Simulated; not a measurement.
YN2: from a trial structure to a relaxed crystal

These are results of an electronic-structure code, DFT PBE, scalar-relativistic, plane waves, PAW, not measurements. Cutoff 420 eV, Γ-centred k mesh, Gaussian smearing, collinear spin, first started from parallel moments.

The start puts YN2 on the cadmium chloride structure type (R-3m, No. 166), with Y in place of Cd, N in place of Cl, at a guessed volume.

```yaml
crystal:
  lattice:
    - [1.59212, 0.91921, 4.80862]
    - [-1.59212, 0.91921, 4.80862]
    - [0.00000, -1.83843, 4.80862]
  atoms:
    - { symbol: Y, position: [0.00000, 0.00000, 0.00000] }
    - { symbol: N, position: [0.75000, 0.75000, 0.75000] }
    - { symbol: N, position: [0.25000, 0.25000, 0.25000] }
```

Cell and atoms relax at zero pressure; the relaxation can't lower the symmetry of the start. After a coarse first stage the cell is made exact in the group found at 0.06 Å.

Formation energies are uncorrected and refer to the elements' standard structures at the same level (N₂ as a molecule).

Question: Which crystal results?

Answer: It ends in Fm-3m (No. 225). The result has the fluorite structure. Conventional cell: a = 5.564 Å. Around Y lie 8 N at 2.41 Å; N is coordinated by 4 Y at 2.41 Å and 6 N at 2.78 Å.

```cif
data_structure
_symmetry_space_group_name_H-M 'Fm-3m'
_symmetry_Int_Tables_number 225
_cell_length_a 5.5645
_cell_length_b 5.5645
_cell_length_c 5.5645
_cell_angle_alpha 90.000
_cell_angle_beta 90.000
_cell_angle_gamma 90.000
_cell_volume 172.29
loop_
_atom_site_label
_atom_site_type_symbol
_atom_site_symmetry_multiplicity
_atom_site_Wyckoff_symbol
_atom_site_fract_x
_atom_site_fract_y
_atom_site_fract_z
_atom_site_occupancy
Y1 Y 4 a 0.00000 0.00000 0.00000 1
N1 N 8 c 0.25000 0.25000 0.75000 1
```

Question: What are its volume, energy, gap and moment?

Answer: The volume per atom is 14.36 Å³, the density is 4.51 g/cm³ and the energy over the elements is 0.33 eV/atom. The gap on the 12×12×12 mesh is 0 eV (a metal) and the net moment per atom is 0.77 μB. The largest site moment is 1.03 μB.

The final run used a 12×12×12 mesh on its 3-atom cell and 0.10 eV smearing. The k mesh leaves about 4 meV/atom of noise in metals. A structure relaxed within its symmetry needn't be a true minimum.

Cost: 3 runs of about 2.6 core-minutes in all, on Intel Xeon Platinum 8259CL (Skylake/Cascade Lake) (shared hosts).